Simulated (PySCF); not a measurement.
Gas-phase reaction: 3 CH3COOH = 2 CH3 + C4H6 (butadiene) + 6 O

Energies from PySCF, thermal terms from the rigid-rotor harmonic-oscillator model, ideal gas at 1 bar. 'Table' is the NASA 1993 thermochemical table (part measured, part estimated). † marks an energy on the PBE0/def2-TZVP geometry and frequencies; other levels use their own. CCSD(T) freezes the core. 6-31G* has spherical d functions here. Open shells (unrestricted): CH3 (multiplicity 2), O (multiplicity 3); the rest are closed-shell singlets. Spin-orbit splitting is ignored; it lowers the true energy and changes the entropy of O. B3LYP is the form with VWN-RPA correlation. CCSD(T) isn't extrapolated to the basis-set limit.

Levels: a) B3LYP/def2-TZVP†; b) M06-2X/def2-TZVP†; c) HF/6-31G*; d) CCSD(T)/def2-TZVPP†; e) PBE/def2-SVP.

**Question.** Order the levels by the distance of their ΔH°(298 K) from the table for this reaction, closest first.

**Answer.** b (+15 kJ), a (-85 kJ), d (-131 kJ), e (+282 kJ), c (-1474 kJ)

The table gives 3196 kJ. The order holds for this reaction alone, and for the 1993 entries, some of which have been revised since.
